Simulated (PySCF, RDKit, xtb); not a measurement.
# SiPH3O−: from the formula to a structure

Only the formula SiPH3O− is given (charge -1, odd number of electrons). Aim: find the structure of lowest free energy at 298.15 K, then its properties.

The funnel: GFN2-xTB relaxations, single points with a density functional, relaxations at B3LYP-D3(BJ)/def2-SVPD, harmonic vibrations (at GFN2-xTB), and a last energy at a higher level. All values are calculated.

1 further run of the same task is left out (set aside as unsound or not needed).

## 1. Possible bonding patterns


All bonding patterns within simple valence rules are listed by program: one Lewis structure each, at most two rings and one unusual centre or charged pair. O–O, O–halogen and N–halogen bonds and N–N–N chains are not drawn. That gives 13 candidates.

```
label           SMILES     spin
 c005    [O-][P][SiH3]  doublet
 c165    O[P@H]=[SiH-]  doublet
 c213     O[Si-]=[PH2]  doublet
 c260     [SiH2]O[PH-]  doublet
 c277  [O-][P@H][SiH2]  doublet
 c401   O[P@@H]=[SiH-]  doublet
 c437  [O-][P@H2][SiH]  doublet
 c552   [O-][SiH2][PH]  doublet
 c664    O=[Si-][P@H3]  doublet
 c665       [O-][SiH]P  doublet
 c696  O1[SiH-][P@H2]1  doublet
 c731      O[P-][SiH2]  doublet
 c757      O[SiH][PH-]  doublet
```

Candidates are built by distance geometry, with a force field where one applies, in up to four conformers (letters a to d). 16 starts with atoms placed at random are added, to find patterns that the rules miss.

## 2. First filter: tight binding

All 42 starts are relaxed the same way. One of them, c213a (enumerated, embedded by distance geometry and MMFF94), in full:

File start.xyz:

```xyz
6
c213a
O      0.161951     0.089360    -1.174971
P      2.576421     0.425859     0.753932
Si     1.334434     1.236895    -0.883491
H      0.435702    -0.882090    -0.970171
H      1.556398     0.080795     1.598653
H      2.931640     1.637744     1.339165
```

On the command line:

```console
xtb start.xyz --gfn 2 --opt --chrg -1 --uhf 1
```

The program printed, cut to the lines that bear on the results:

```text
* xtb version 6.7.1
[...]
          :  # basis functions                  27          :
[...]
          :  # electrons                        19          :
[...]
          :  Hamiltonian                  GFN2-xTB          :
[...]
          :  net charge                         -1          :
          :  unpaired electrons                  1          :
[...]
   *** convergence criteria satisfied after 13 iterations ***
[...]
   *** GEOMETRY OPTIMIZATION CONVERGED AFTER 22 ITERATIONS ***
[...]
   *** convergence criteria satisfied after 3 iterations ***
[...]
         ::                     SUMMARY                     ::
         :::::::::::::::::::::::::::::::::::::::::::::::::::::
         :: total energy             -10.005766267521 Eh    ::
         :: gradient norm              0.000896341540 Eh/a0 ::
         :: HOMO-LUMO gap              1.111887257378 eV    ::
         ::.................................................::
         :: SCC energy               -10.055522491931 Eh    ::
         :: -> isotropic ES            0.152768466901 Eh    ::
         :: -> anisotropic ES         -0.035583506587 Eh    ::
         :: -> anisotropic XC         -0.002068000815 Eh    ::
         :: -> dispersion             -0.003806358887 Eh    ::
         :: repulsion energy           0.049756224410 Eh    ::
         :: add. restraining           0.000000000000 Eh    ::
         :: total charge              -1.000000000000 e     ::
         :::::::::::::::::::::::::::::::::::::::::::::::::::::
[...]
        10        1.0000           -0.0567024              -1.5430 (HOMO)
        11                         -0.0158413              -0.4311 (LUMO)
[...]
          | TOTAL ENERGY              -10.005766267521 Eh   |
          | GRADIENT NORM               0.000896341540 Eh/α |
          | HOMO-LUMO GAP               1.111887257378 eV   |
           -------------------------------------------------
[...]
```

## 3. The minima found

42 of the 42 relaxations converged; the search merged 20 into others by its test of bonds and energy. 22 distinct structures remain:

```csv
label,start,SMILES after,spin,energy (kcal/mol),note
c552b,drawn and random,[O][SiH2][PH] ‡,doublet,0.0,
c665a,drawn and random,[O][SiH][PH2] ‡,doublet,9.7,
c665b,drawn,[O][SiH][PH2] ‡,doublet,11.6,
c005b,drawn,[O-][P][SiH3],doublet,12.2,
c277a,drawn and random,[O][PH][SiH2] ‡,doublet,15.3,
c104,random and drawn,[O][PH2][SiH] ‡,doublet,24.8,
c878,random,[SiH2]O[PH-],doublet,27.1,
c260b,drawn,[SiH2]O[PH-],doublet,27.9,
c757a,drawn and random,O[SiH][PH-],doublet,29.1,
c973,random,O[SiH][PH-],doublet,31.0,
c664a,drawn,O=[Si-][P@H3],doublet,32.6,
c696a,drawn and random,O1[SiH-][P@H2]1,doublet,36.2,
c696b,drawn,O1[SiH-][P@H2]1,doublet,36.7,
c664b,drawn,O=[Si-][P@H3],doublet,37.8,
c213a,drawn,[OH][Si][PH2] ‡,doublet,44.2,
c812,random,O[P-][SiH2],doublet,44.8,
c731a,drawn and random,O[P-][SiH2],doublet,46.2,
c563,random,[O]1[SiH][PH2]1 ‡,doublet,48.5,
c536,random,[O][SiH].[PH2] ‡,doublet,50.3,fell apart
c612,random,[OH][PH][SiH] ‡,doublet,51.6,
c165a,drawn,O[PH]=[SiH-],doublet,56.8,
c125,random,[OH2].[SiH][P] ‡,doublet,79.5,fell apart
```

‡ marks the bonded skeleton alone, with all bonds drawn single: no Lewis structure was assigned that passes a check against the bond lengths.

GFN2-xTB has no spin polarisation, so it can't rank spin states and is rough for open shells.

## 4. Single points on the low minima

A choice of the minima (the low ones first, few conformers of a pattern, up to a cap) and the lowest that fell apart get a single point at r2SCAN-D4/def2-SVPD on the tight-binding geometry, and one at HF/STO-3G for comparison. The first, c552b:

File input.py:

```python
from pyscf import gto, dft

mol = gto.M(
    atom='''
O    1.836416  -1.248466   0.360166
P    2.205667   1.967895   0.744718
Si   1.279389   0.056901  -0.212393
H   -0.163563   0.367533   0.000975
H    1.518480   0.372601  -1.646915
H    2.573765   1.279258   1.875107
''',
    basis='def2-svpd',
    spin=1,
    charge=-1,
    max_memory=3720,
    verbose=3,
)

calc0 = dft.UKS(mol, xc='r2scan')
calc0 = calc0.density_fit(auxbasis='def2-universal-jkfit')
calc0.max_cycle = 100
calc0.conv_tol = 1e-09
calc0.disp = 'd4'
calc0.grids.level = 3
calc0.kernel()
if not calc0.converged:
    calc0 = calc0.newton().run(calc0.mo_coeff, calc0.mo_occ)
for _ in range(3):
    mo, _, stable, _ = calc0.stability(return_status=True)
    if stable:
        break
    calc0.kernel(calc0.make_rdm1(mo, calc0.mo_occ))

etot = calc0.e_tot
print(f'total energy: {etot:.8f} hartree')
```

On the command line:

```console
OMP_NUM_THREADS=2 python input.py
```

The program printed:

```text
WARN: HOMO -0.220440297040692 >= LUMO -0.220440297040693

converged SCF energy = -707.571436318433  <S^2> = 0.75815021  2S+1 = 2.0081337
<class 'pyscf.df.df_jk.DFUKS'> wavefunction is stable in the internal stability analysis
total energy: -707.57143632 hartree
```

Run time: 3.5 min. Hardware: 2 threads of Intel Xeon Platinum 8259CL at 2.50GHz (Skylake/Cascade Lake), shared host; peak memory 0.59 GiB.

Relative energies in kcal/mol, each column from its lowest structure that stays in one piece:

```csv
label,SMILES,spin,GFN2-xTB,HF/STO-3G,r2SCAN-D4/def2-SVPD
c552b,[O][SiH2][PH] ‡,doublet,0.0,22.6,0.0
c665a,[O][SiH][PH2] ‡,doublet,9.7,14.0,2.3
c665b,[O][SiH][PH2] ‡,doublet,11.6,17.0,3.7
c005b,[O-][P][SiH3],doublet,12.2,0.0,8.5
c277a,[O][PH][SiH2] ‡,doublet,15.3,24.7,20.8
c104,[O][PH2][SiH] ‡,doublet,24.8,96.7,35.9
c536,[O][SiH].[PH2] ‡,doublet,50.3,63.9,44.5
```

‡ marks the bonded skeleton alone, with all bonds drawn single: no Lewis structure was assigned that passes a check against the bond lengths.

## 5. Third filter: density-functional geometries

4 candidates are relaxed at B3LYP-D3(BJ)/def2-SVPD (chosen among the lowest in one piece). The first, c552b:

File run.py:

```python
from pyscf import gto, dft
from pyscf.geomopt.geometric_solver import kernel as optimise

mol = gto.Mole()
mol.atom = [
    ('O', (1.836416, -1.248466, 0.360166)),
    ('P', (2.205667, 1.967895, 0.744718)),
    ('Si', (1.279389, 0.056901, -0.212393)),
    ('H', (-0.163563, 0.367533, 0.000975)),
    ('H', (1.518480, 0.372601, -1.646915)),
    ('H', (2.573765, 1.279258, 1.875107)),
]
mol.max_memory = 3720
mol.basis = 'def2-svpd'
mol.verbose = 3
mol.charge = -1
mol.spin = 1
mol.build()

mf = dft.UKS(mol)
mf.xc = 'b3lyp'
mf = mf.density_fit(auxbasis='def2-universal-jkfit')
mf.disp = 'd3bj'
mf.conv_tol = 1e-09
mf.max_cycle = 100
mf.grids.level = 3
converged, mol_eq = optimise(mf, maxsteps=120, convergence_set='GAU')
print('converged:', converged)
print(mol_eq.tostring())

mf.reset(mol_eq)
mol = mol_eq
mf.kernel()
if not mf.converged:
    mf = mf.newton().run(mf.mo_coeff, mf.mo_occ)
etot = mf.e_tot
print('E = %.10f Eh' % etot)
```

On the command line:

```console
OMP_NUM_THREADS=2 python run.py
```

The program printed:

```text
#|     Arguments passed to driver run_optimizer():      |#
convergence_set           GAU
maxiter                   120
----------------------------------------------------------
Custom engine selected.
Bonds will be generated from interatomic distances less than 1.20 times sum of covalent radii
18 internal coordinates being used (instead of 18 Cartesians)
Internal coordinate system (atoms numbered from 1):
Distance 1-3
Distance 2-3
Distance 2-6
Distance 3-4
Distance 3-5
Angle 3-2-6
Angle 1-3-2
Angle 1-3-4
Angle 1-3-5
Angle 2-3-4
Angle 2-3-5
Angle 4-3-5
Dihedral 6-2-3-1
Dihedral 6-2-3-4
Dihedral 6-2-3-5
Translation-X 1-6
Translation-Y 1-6
Translation-Z 1-6
Rotation-A 1-6
Rotation-B 1-6
Rotation-C 1-6
> ===== Optimization Info: ====
> Job type: Energy minimization
> Maximum number of optimization cycles: 120
> Initial / maximum trust radius (Angstrom): 0.100 / 0.300
> Convergence Criteria:
> Will converge when all 5 criteria are reached:
>  |Delta-E| < 1.00e-06
>  RMS-Grad  < 3.00e-04
>  Max-Grad  < 4.50e-04
>  RMS-Disp  < 1.20e-03
>  Max-Disp  < 1.80e-03
> === End Optimization Info ===

Geometry optimization cycle 1
Cartesian coordinates (Angstrom)
 Atom        New coordinates             dX        dY        dZ
   O   1.836416  -1.248466   0.360166    0.000000  0.000000  0.000000
   P   2.205667   1.967895   0.744718    0.000000  0.000000  0.000000
  Si   1.279389   0.056901  -0.212393    0.000000  0.000000  0.000000
   H  -0.163563   0.367533   0.000975    0.000000 -0.000000  0.000000
   H   1.518480   0.372601  -1.646915   -0.000000  0.000000  0.000000
   H   2.573765   1.279258   1.875107    0.000000  0.000000  0.000000

WARN: Mole.unit (angstrom) is changed to Bohr

WARN: HOMO -0.214907020932174 >= LUMO -0.214907020932172

converged SCF energy = -707.707521369595  <S^2> = 0.75431973  2S+1 = 2.0043151
--------------- DFUKS_Scanner gradients ---------------
         x                y                z
0 O    -0.0184666194     0.0497571002    -0.0175553760
1 P     0.0053075675    -0.0172427118     0.0216054164
2 Si     0.0075690053    -0.0424928185     0.0060229349
3 H     0.0121676439    -0.0012937456     0.0008088360
4 H     0.0004058713    -0.0013629139     0.0123738750
5 H    -0.0069924390     0.0125725538    -0.0232482197
----------------------------------------------
cycle 1: E = -707.70752137  dE = -707.708  norm(grad) = 0.0828819
Step    0 : Gradient = 3.384e-02/5.590e-02 (rms/max) Energy = -707.7075213696
Hessian Eigenvalues: 2.30000e-02 5.00000e-02 5.00000e-02 ... 2.31965e-01 2.38882e-01 6.74334e-01

Geometry optimization cycle 2
Cartesian coordinates (Angstrom)
 Atom        New coordinates             dX        dY        dZ
   O   1.839310  -1.306176   0.341954    0.002894 -0.057710 -0.018212
   P   2.230627   1.998206   0.740244    0.024960  0.030311 -0.004474
  Si   1.290044   0.063902  -0.204921    0.010655  0.007001  0.007472
   H  -0.197154   0.361129  -0.019153   -0.033591 -0.006404 -0.020128
   H   1.492171   0.363750  -1.686573   -0.026309 -0.008851 -0.039658
   H   2.595727   1.318881   1.949632    0.021962  0.039623  0.074525
converged SCF energy = -707.713245979115  <S^2> = 0.75438077  2S+1 = 2.004376
--------------- DFUKS_Scanner gradients ---------------
         x                y                z
0 O    -0.0036664992     0.0101656973    -0.0030927443
1 P     0.0003513519     0.0009368100     0.0017226257
2 Si     0.0026432595    -0.0100886344     0.0020566869
3 H     0.0002324188    -0.0001937695    -0.0001669967
4 H     0.0000328421    -0.0005392092     0.0002662771
5 H     0.0004034088    -0.0002872142    -0.0007932263
----------------------------------------------
cycle 2: E = -707.713245979  dE = -0.00572461  norm(grad) = 0.015642
Step    1 : Displace = 5.318e-02/8.693e-02 (rms/max) Trust = 1.000e-01 (=) Grad = 6.386e-03/1.124e-02 (rms/max) E (change) = -707.7132459791 (-5.725e-03) Quality = 1.073
Hessian Eigenvalues: 2.26960e-02 4.99998e-02 5.00000e-02 ... 2.26287e-01 2.46404e-01 5.93403e-01

Geometry optimization cycle 3
Cartesian coordinates (Angstrom)
 Atom        New coordinates             dX        dY        dZ
   O   1.841290  -1.326782   0.331210    0.001981 -0.020606 -0.010744
   P   2.241445   1.992884   0.728306    0.010819 -0.005323 -0.011938
  Si   1.293845   0.061252  -0.203169    0.003801 -0.002650  0.001752
   H  -0.192426   0.366769  -0.009145    0.004728  0.005640  0.010008
   H   1.488200   0.370706  -1.685965   -0.003971  0.006956  0.000609
   H   2.578610   1.335398   1.960461   -0.017117  0.016516  0.010828
converged SCF energy = -707.713493557649  <S^2> = 0.75437771  2S+1 = 2.0043729
--------------- DFUKS_Scanner gradients ---------------
         x                y                z
0 O    -0.0005708994     0.0019569765    -0.0002657234
1 P    -0.0001801496     0.0012451006     0.0004878745
2 Si     0.0003560213    -0.0026501376     0.0004485493
3 H    -0.0003200254     0.0001810810    -0.0003018807
4 H     0.0001106338    -0.0000998457    -0.0003066785
5 H     0.0006121878    -0.0006267279    -0.0000708086
----------------------------------------------
cycle 3: E = -707.713493558  dE = -0.000247579  norm(grad) = 0.00380964
Step    2 : Displace = 1.712e-02/2.576e-02 (rms/max) Trust = 1.414e-01 (+) Grad = 1.555e-03/2.711e-03 (rms/max) E (change) = -707.7134935576 (-2.476e-04) Quality = 1.366
Hessian Eigenvalues: 1.48112e-02 4.99993e-02 5.00000e-02 ... 2.18177e-01 2.48086e-01 6.24616e-01

Geometry optimization cycle 4
Cartesian coordinates (Angstrom)
 Atom        New coordinates             dX        dY        dZ
   O   1.842057  -1.344925   0.314234    0.000767 -0.018143 -0.016976
[... 5 lines left out ...]
converged SCF energy = -707.713614826515  <S^2> = 0.75436905  2S+1 = 2.0043643
[... 22 lines left out ...]
converged SCF energy = -707.713752381491  <S^2> = 0.75435775  2S+1 = 2.004353
[... 22 lines left out ...]
converged SCF energy = -707.713939984826  <S^2> = 0.75435954  2S+1 = 2.0043548
[... 22 lines left out ...]
converged SCF energy = -707.714100675636  <S^2> = 0.75438103  2S+1 = 2.0043762
[... 22 lines left out ...]
converged SCF energy = -707.714315835208  <S^2> = 0.75444254  2S+1 = 2.0044376
[... 21 lines left out ...]
   H   2.205400   1.496861   2.024356   -0.004736 -0.009147 -0.000574
converged SCF energy = -707.714368968387  <S^2> = 0.75447116  2S+1 = 2.0044662
--------------- DFUKS_Scanner gradients ---------------
         x                y                z
0 O    -0.0014471774     0.0027094790    -0.0011351449
1 P    -0.0000396657     0.0006844064     0.0001641352
2 Si     0.0013400140    -0.0037225787     0.0007513120
3 H     0.0000806899     0.0001836873     0.0002293446
4 H     0.0001062225     0.0000901118     0.0000589990
5 H    -0.0000118821     0.0000664746    -0.0000784246
----------------------------------------------
cycle 9: E = -707.714368968  dE = -5.31332e-05  norm(grad) = 0.00525026
Step    8 : Displace = 1.139e-02/1.869e-02 (rms/max) Trust = 3.000e-01 (=) Grad = 2.143e-03/4.027e-03 (rms/max) E (change) = -707.7143689684 (-5.313e-05) Quality = 1.527
Hessian Eigenvalues: 1.80109e-03 4.74212e-02 4.99983e-02 ... 1.80655e-01 2.47045e-01 6.33045e-01

Geometry optimization cycle 10
Cartesian coordinates (Angstrom)
 Atom        New coordinates             dX        dY        dZ
   O   1.892989  -1.364449   0.221776    0.011646  0.013634  0.009924
   P   2.537632   1.836075   0.670040    0.019732 -0.013845  0.003110
  Si   1.327382   0.053363  -0.221953   -0.004758  0.007447 -0.000756
   H  -0.109910   0.396562   0.158589   -0.007224 -0.001842 -0.003451
   H   1.365639   0.383283  -1.709567   -0.011936 -0.002582 -0.003520
   H   2.189656   1.492820   2.021937   -0.015744 -0.004041 -0.002418
converged SCF energy = -707.714415548823  <S^2> = 0.75454066  2S+1 = 2.0045355
--------------- DFUKS_Scanner gradients ---------------
         x                y                z
0 O    -0.0004620779     0.0012460892    -0.0004168687
1 P     0.0004146286     0.0007571026     0.0000845441
2 Si     0.0002811830    -0.0021009055     0.0002623475
3 H    -0.0000484373     0.0001837008     0.0000285840
4 H    -0.0000425689     0.0000778631    -0.0000891900
5 H    -0.0001252488    -0.0001409309     0.0001224698
----------------------------------------------
cycle 10: E = -707.714415549  dE = -4.65804e-05  norm(grad) = 0.00271243
Step    9 : Displace = 1.617e-02/2.478e-02 (rms/max) Trust = 3.000e-01 (=) Grad = 1.107e-03/2.136e-03 (rms/max) E (change) = -707.7144155488 (-4.658e-05) Quality = 1.256
Hessian Eigenvalues: 1.78575e-03 4.41584e-02 4.99976e-02 ... 1.81958e-01 2.48982e-01 5.58942e-01

Geometry optimization cycle 11
Cartesian coordinates (Angstrom)
 Atom        New coordinates             dX        dY        dZ
   O   1.894651  -1.361731   0.224630    0.001663  0.002718  0.002854
   P   2.542514   1.829599   0.670102    0.004882 -0.006476  0.000062
  Si   1.325562   0.056166  -0.221715   -0.001819  0.002802  0.000238
   H  -0.112740   0.394988   0.157342   -0.002830 -0.001575 -0.001246
   H   1.362975   0.382985  -1.709849   -0.002664 -0.000298 -0.000281
   H   2.187018   1.493563   2.021652   -0.002637  0.000744 -0.000285
converged SCF energy = -707.714424915137  <S^2> = 0.75457242  2S+1 = 2.0045672
--------------- DFUKS_Scanner gradients ---------------
         x                y                z
0 O     0.0000168168     0.0001281951    -0.0000202528
1 P     0.0002238122     0.0003711652     0.0000360931
2 Si    -0.0000643344    -0.0005126693    -0.0000357176
3 H    -0.0000213893     0.0001028019    -0.0000212649
4 H    -0.0000691217     0.0000298215    -0.0000637537
5 H    -0.0000702828    -0.0000945764     0.0000967657
----------------------------------------------
cycle 11: E = -707.714424915  dE = -9.36631e-06  norm(grad) = 0.000720408
Step   10 : Displace = 4.383e-03/7.419e-03 (rms/max) Trust = 3.000e-01 (=) Grad = 2.941e-04/5.179e-04 (rms/max) E (change) = -707.7144249151 (-9.366e-06) Quality = 1.298
Hessian Eigenvalues: 1.73226e-03 4.20809e-02 4.99573e-02 ... 1.81333e-01 2.45982e-01 5.88854e-01

Geometry optimization cycle 12
Cartesian coordinates (Angstrom)
 Atom        New coordinates             dX        dY        dZ
   O   1.893632  -1.362335   0.224352   -0.001019 -0.000604 -0.000279
   P   2.545660   1.824871   0.669493    0.003146 -0.004728 -0.000609
  Si   1.324748   0.056598  -0.221158   -0.000815  0.000432  0.000557
   H  -0.113560   0.393915   0.158439   -0.000820 -0.001073  0.001096
   H   1.362524   0.383414  -1.709077   -0.000452  0.000429  0.000772
   H   2.184653   1.496666   2.021209   -0.002366  0.003103 -0.000444
converged SCF energy = -707.714426647843  <S^2> = 0.75458698  2S+1 = 2.0045817
--------------- DFUKS_Scanner gradients ---------------
         x                y                z
0 O     0.0001063901    -0.0001683796     0.0000422947
1 P     0.0000405678     0.0000819139     0.0000067715
2 Si    -0.0000772560     0.0001017742    -0.0000518046
3 H    -0.0000015586     0.0000354060    -0.0000086322
4 H    -0.0000236944     0.0000066456    -0.0000072483
5 H    -0.0000287619    -0.0000326871     0.0000108582
----------------------------------------------
cycle 12: E = -707.714426648  dE = -1.73271e-06  norm(grad) = 0.000269951
Step   11 : Displace = 2.831e-03/4.776e-03 (rms/max) Trust = 3.000e-01 (=) Grad = 1.102e-04/2.036e-04 (rms/max) E (change) = -707.7144266478 (-1.733e-06) Quality = 1.123
Hessian Eigenvalues: 1.78505e-03 3.82986e-02 4.97475e-02 ... 1.81554e-01 2.45094e-01 6.16037e-01

Geometry optimization cycle 13
Cartesian coordinates (Angstrom)
 Atom        New coordinates             dX        dY        dZ
   O   1.892326  -1.362814   0.224728   -0.001306 -0.000479  0.000376
   P   2.545652   1.823890   0.669076   -0.000008 -0.000981 -0.000416
  Si   1.324159   0.056286  -0.220883   -0.000589 -0.000312  0.000275
   H  -0.114238   0.393325   0.158424   -0.000678 -0.000590 -0.000014
   H   1.362729   0.383061  -1.708768    0.000206 -0.000353  0.000309
   H   2.185679   1.497246   2.021353    0.001026  0.000580  0.000144
converged SCF energy = -707.71442679592  <S^2> = 0.75458771  2S+1 = 2.0045825
--------------- DFUKS_Scanner gradients ---------------
         x                y                z
0 O     0.0000561149    -0.0000967195     0.0000179470
1 P    -0.0000213531    -0.0000064135     0.0000120182
2 Si    -0.0000197997     0.0001293563    -0.0000328309
3 H     0.0000081314     0.0000004136     0.0000025342
4 H    -0.0000051894    -0.0000009773     0.0000018635
5 H    -0.0000016569    -0.0000013538    -0.0000091611
----------------------------------------------
cycle 13: E = -707.714426796  dE = -1.48077e-07  norm(grad) = 0.000178501
Step   12 : Displace = 7.249e-04/1.120e-03 (rms/max) Trust = 3.000e-01 (=) Grad = 7.287e-05/1.349e-04 (rms/max) E (change) = -707.7144267959 (-1.481e-07) Quality = 0.774
Hessian Eigenvalues: 1.78505e-03 3.82986e-02 4.97475e-02 ... 1.81554e-01 2.45094e-01 6.16037e-01
Converged! =D

converged: True
O           1.89232595       -1.36281405        0.22472797
P           2.54565247        1.82389017        0.66907641
Si          1.32415896        0.05628568       -0.22088305
H          -0.11423786        0.39332482        0.15842439
H           1.36272928        0.38306145       -1.70876850
H           2.18567871        1.49724592        2.02135283

WARN: HOMO -0.218390147218794 >= LUMO -0.218390147218794

converged SCF energy = -707.714426795993  <S^2> = 0.75458769  2S+1 = 2.0045824
E = -707.7144267960 Eh
```

Run time: 2.3 min. Hardware: 2 threads of Intel Xeon Platinum 8259CL at 2.50GHz (Skylake/Cascade Lake), shared host; peak memory 0.93 GiB.

Energy change by step (eV): 0.0000, -0.1558, -0.1625, -0.1658, -0.1696, -0.1747, -0.1790, -0.1849, -0.1863, -0.1876, -0.1879, -0.1879, -0.1879.

After the run. Bond lengths: O1–Si3 1.592 Å, P2–Si3 2.326 Å, Si3–H4 1.525 Å, Si3–H5 1.524 Å, P2–H6 1.437 Å. Angles: O1–Si3–P2 112.5°, O1–Si3–H4 117.6°, O1–Si3–H5 117.1°, P2–Si3–H4 103.4°, P2–Si3–H5 101.4°, Si3–P2–H6 93.2°, H4–Si3–H5 102.7°.

(Part 1 of 2 ends here.)
